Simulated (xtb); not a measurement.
# H2SO2 (SMILES O=[SH2]=O): GFN2-xTB

What is the solvation energy at fixed shape (GBSA, ether) of H2SO2 at GFN2-xTB? 

The calculation is run with xtb 6.7.1.

2 further runs of the same task are left out: 2 that didn't finish.

**1. The system as given**

H2SO2: 5 atoms, total charge 0, spin state singlet. As SMILES, `O=[SH2]=O`. The shape is that of a GFN2-xTB optimisation.

Bond lengths: O1–S2 1.425 Å, S2–O3 1.425 Å, S2–H4 1.399 Å, S2–H5 1.399 Å. Angles: O1–S2–O3 121.4°, O1–S2–H4 107.9°, O1–S2–H5 107.9°, O3–S2–H4 107.9°, O3–S2–H5 107.9°, H4–S2–H5 102.1°.

**2. Energy and forces at GFN2-xTB**

File input.inp:

```
$chrg 0
$spin 0
$end
```

File struc.tmol:

```
$coord
     -1.864006952070      0.521224259694      1.971834724741  o
      0.025379021854     -0.026720727402      0.132828849300  s
      2.398875034384     -1.089011371099      0.832915686690  o
     -1.055638807738     -1.591470650376     -1.703266847909  h
      0.495391703571      2.185978489183     -1.234312412822  h
$end
```

Run with:

```bash
$ xtb --json -I input.inp --grad -- struc.tmol | tee struc.out
```

What it wrote:

```text
* xtb version 6.7.1
[...]
          :  # basis functions                  20          :
[...]
          :  # electrons                        20          :
[...]
          :  Hamiltonian                  GFN2-xTB          :
[...]
          :  net charge                          0          :
          :  unpaired electrons                  0          :
[...]
   *** convergence criteria satisfied after 11 iterations ***
[...]
         ::                     SUMMARY                     ::
         :::::::::::::::::::::::::::::::::::::::::::::::::::::
         :: total energy             -12.321675905477 Eh    ::
         :: gradient norm              0.000366975615 Eh/a0 ::
         :: HOMO-LUMO gap              7.815152625695 eV    ::
         ::.................................................::
         :: SCC energy               -12.382316842757 Eh    ::
         :: -> isotropic ES            0.053738358333 Eh    ::
         :: -> anisotropic ES          0.006153504472 Eh    ::
         :: -> anisotropic XC         -0.003315707133 Eh    ::
         :: -> dispersion             -0.002077255424 Eh    ::
         :: repulsion energy           0.060640937280 Eh    ::
         :: add. restraining           0.000000000000 Eh    ::
         :: total charge              -0.000000000000 e     ::
         :::::::::::::::::::::::::::::::::::::::::::::::::::::
[...]
        10        2.0000           -0.4579454             -12.4613 (HOMO)
        11                         -0.1707438              -4.6462 (LUMO)
[...]
     #   Z          covCN         q      C6AA      α(0)
     1   8          0.860    -0.480    23.342     6.478
     2  16          3.551     0.882   110.113    17.661
     3   8          0.860    -0.480    23.342     6.478
     4   1          0.916     0.039     2.465     2.456
     5   1          0.916     0.039     2.464     2.455
[...]
     #   Z sym  total        # sym  WBO       # sym  WBO       # sym  WBO
 ---------------------------------------------------------------------------
     1   8      2.019 --     2      1.726     3      0.126
     2  16      4.961 --     1      1.726     3      1.726     5      0.754
                             4      0.754
     3   8      2.019 --     2      1.726     1      0.126
     4   1      0.998 --     2      0.754
     5   1      0.998 --     2      0.754
 ---------------------------------------------------------------------------
[...]
molecular dipole:
                 x           y           z       tot (Debye)
 q only:       -0.256       0.272      -1.343
   full:       -0.278       0.296      -1.459       3.848
molecular quadrupole (traceless):
[...]
          | TOTAL ENERGY              -12.321675905477 Eh   |
          | GRADIENT NORM               0.000366975615 Eh/α |
          | HOMO-LUMO GAP               7.815152625695 eV   |
           -------------------------------------------------
[...]
```

Standard error:

```text
normal termination of xtb
```

Wall time 0.017 s (1 thread of Arm Neoverse V2, shared host).

**3. The charge distribution at GFN2-xTB (GBSA ether)**

File .CHRG:

```
0
```

File .UHF:

```
0
```

File coord:

```
$coord
     -1.864006952070      0.521224259694      1.971834724741  o
      0.025379021854     -0.026720727402      0.132828849300  s
      2.398875034384     -1.089011371099      0.832915686690  o
     -1.055638807738     -1.591470650376     -1.703266847909  h
      0.495391703571      2.185978489183     -1.234312412822  h
$end
```

Run with:

```bash
$ xtb coord --gfn 2 --vfukui --gbsa ether --molden > out.txt 2> xtb.err
```

What it wrote:

```text
* xtb version 6.7.1
[...]
      * Solvation model:               GBSA
        Solvent                        ether
[...]
        Solvent mass                       7.4120E+01 g/mol
[...]
          :  # basis functions                  20          :
[...]
          :  # electrons                        20          :
[...]
          :  Hamiltonian                  GFN2-xTB          :
[...]
          :  net charge                          0          :
          :  unpaired electrons                  0          :
[...]
   *** convergence criteria satisfied after 11 iterations ***
[...]
         ::                     SUMMARY                     ::
         :::::::::::::::::::::::::::::::::::::::::::::::::::::
         :: total energy             -12.329999906430 Eh    ::
         :: w/o Gsasa/hb/shift       -12.331750021847 Eh    ::
         :: gradient norm              0.029824312035 Eh/a0 ::
         :: HOMO-LUMO gap              7.722920325284 eV    ::
         ::.................................................::
         :: SCC energy               -12.390640843711 Eh    ::
         :: -> isotropic ES            0.071000891276 Eh    ::
         :: -> anisotropic ES          0.004883829787 Eh    ::
         :: -> anisotropic XC         -0.003348506858 Eh    ::
         :: -> dispersion             -0.002008240569 Eh    ::
         :: -> Gsolv                  -0.010590705604 Eh    ::
         ::    -> Gelec               -0.012340821021 Eh    ::
         ::    -> Gsasa               -0.001434225929 Eh    ::
         ::    -> Ghb                 -0.000550340418 Eh    ::
         ::    -> Gshift               0.003734681763 Eh    ::
[...]
        10        2.0000           -0.4452005             -12.1145 (HOMO)
        11                         -0.1613884              -4.3916 (LUMO)
[...]
     #   Z          covCN         q      C6AA      α(0)
     1   8          0.860    -0.529    24.425     6.626
     2  16          3.551     0.875   110.316    17.677
     3   8          0.860    -0.529    24.426     6.626
     4   1          0.916     0.091     1.871     2.139
     5   1          0.916     0.091     1.869     2.138
[...]
     #   Z sym  total        # sym  WBO       # sym  WBO       # sym  WBO
 ---------------------------------------------------------------------------
     1   8      1.981 --     2      1.699     3      0.118
     2  16      4.886 --     1      1.699     3      1.699     4      0.744
                             5      0.744
     3   8      1.981 --     2      1.699     1      0.118
     4   1      0.992 --     2      0.744
     5   1      0.992 --     2      0.744
 ---------------------------------------------------------------------------
[...]
molecular dipole:
                 x           y           z       tot (Debye)
 q only:       -0.311       0.331      -1.634
   full:       -0.307       0.327      -1.610       4.249
molecular quadrupole (traceless):
[...]
          | TOTAL ENERGY              -12.329999906430 Eh   |
          | GRADIENT NORM               0.029824312035 Eh/α |
          | HOMO-LUMO GAP               7.722920325284 eV   |
           -------------------------------------------------
[...]
```

Standard error:

```text
normal termination of xtb
```

Wall time 0.021 s (1 thread of Arm Neoverse V2, shared host).

Atomic charges (e):

| atom | Mulliken |
| --- | --- |
| O1 | -0.529 |
| S2 | +0.875 |
| O3 | -0.529 |
| H4 | +0.091 |
| H5 | +0.091 |

**4. Outcome**

At GFN2-xTB:

| quantity | value |
| --- | --- |
| gas phase: total energy | -12.32168 Eh |
| gas phase: dipole moment | 3.85 D |
| gas phase: HOMO energy | -12.46 eV |
| gas phase: LUMO energy | -4.65 eV |
| gas phase: HOMO–LUMO gap | 7.82 eV |
| gas phase: dispersion energy | -5.45 kJ/mol |
| gas phase: largest force on an atom | 0.013 eV/Å |
| gas phase: mean polarisability (D4 model) | 35.5 bohr³ |
| GBSA, ether: total energy | -12.33000 Eh |
| GBSA, ether: dipole moment | 4.25 D |
| GBSA, ether: HOMO energy | -12.11 eV |
| GBSA, ether: LUMO energy | -4.39 eV |
| GBSA, ether: HOMO–LUMO gap | 7.72 eV |
| GBSA, ether: dispersion energy | -5.27 kJ/mol |
| GBSA, ether: solvent term in the energy | -27.8 kJ/mol |
| GBSA, ether: mean polarisability (D4 model) | 35.2 bohr³ |
| energy change from gas to solvent at fixed shape | -0.227 eV |

In words: The solvent model (GBSA, ether) lowers the energy by 0.23 eV (−5.2 kcal/mol) at the same shape. Mulliken charges (gas phase) run from -0.48 on O1 to +0.88 on S2.
